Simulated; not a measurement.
CH$_{5}$BSi (`B1C[SiH2]1`). Total charge 0; spin multiplicity 1.

```json
{"atom": "B1", "x (Å)": "0.2380", "y (Å)": "-1.1309", "z (Å)": "-0.2296"}
{"atom": "C2", "x (Å)": "-0.0700", "y (Å)": "0.1272", "z (Å)": "-0.9578"}
{"atom": "Si3", "x (Å)": "-0.1421", "y (Å)": "0.2042", "z (Å)": "1.0721"}
{"atom": "H4", "x (Å)": "1.0382", "y (Å)": "-1.9861", "z (Å)": "-0.4227"}
{"atom": "H5", "x (Å)": "-1.0452", "y (Å)": "0.6202", "z (Å)": "-0.9402"}
{"atom": "H6", "x (Å)": "0.5415", "y (Å)": "0.5085", "z (Å)": "-1.7736"}
{"atom": "H7", "x (Å)": "-1.4576", "y (Å)": "0.8380", "z (Å)": "1.3115"}
{"atom": "H8", "x (Å)": "0.8971", "y (Å)": "0.8188", "z (Å)": "1.9402"}
```

List the harmonic frequencies (cm⁻¹, unscaled) at PBE0-D4/def2-TZVP. (Best estimate.)

The program gave: 300, 446, 556, 576, 629, 674, 747, 796, 875, 957, 985, 1174, 1425, 2217, 2258, 2700, 3103, 3164.

Is this a minimum?

Yes, all 18 modes are real.

Give the ideal-gas thermochemistry at 298.15 K and 1 bar (rigid rotor, harmonic oscillator; point group C1, symmetry number 1).

Zero-point energy 141.1 kJ/mol; H(298) − E = 155.3 kJ/mol; entropy 275.7 J/(mol·K), of which translation 159.0, rotation 96.2, vibration 20.4; G(298) − E = 73.1 kJ/mol.

And at 400, 500, 600, 800 and 1000 K?


```tsv
T (K)	H − E (kJ/mol)	S (J/mol/K)	G − E (kJ/mol)
400	164.0	300.6	43.8
500	174.1	322.9	12.6
600	185.3	343.4	-20.8
800	210.3	379.3	-93.1
1000	238.0	410.1	-172.1
```

Wall-clock times of runs on this molecule (8 atoms): PBE0-D4/def2-TZVP relaxation, 17 s; PBE0-D4/def2-TZVP vibrational analysis, 48 s. They ran on 2 threads of Arm Neoverse V2. The hosts were shared, so the times are rough. The program was a development build.
